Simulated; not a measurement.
Spin states of BH ([BH]). Each multiplicity (1, 3) was relaxed separately, from its own PBE0/def2-TZVP geometry; that of the singlet:

```xyz
2

B      0.6172    -0.0089     0.0007
H     -0.6172     0.0089    -0.0007
```

Charge 0. Energies are electronic, without zero-point terms. Runs at multiplicity 5 are not shown (unconverged, doubtful or too high), so this orders the listed states alone. The multiplicity alone is fixed; the spatial state is the one that the search reached.

Results with frozen-core CCSD(T)/def2-TZVP (unrestricted):

| state | ΔE (kcal/mol) | <S²> of the reference | point group | bonding | Hessian |
|---|---|---|---|---|---|
| broken-symmetry M_S = 0 state | 0.0 | 0.47 | C∞v | same bonds | minimum |
| triplet | 29.9 | 2.00 | C∞v | same bonds | minimum |

- broken-symmetry M_S = 0 state: Bonds (Å): B1–H2 1.236.
- triplet: Distances (Å): B1–H2 1.195.

broken-symmetry M_S = 0 state: With <S²> = 0.47 for the reference, this M_S = 0 solution mixes singlet and triplet and is not a pure singlet.
broken-symmetry M_S = 0 state: The T1 diagnostic is 0.156, a warning sign for a single-reference method.
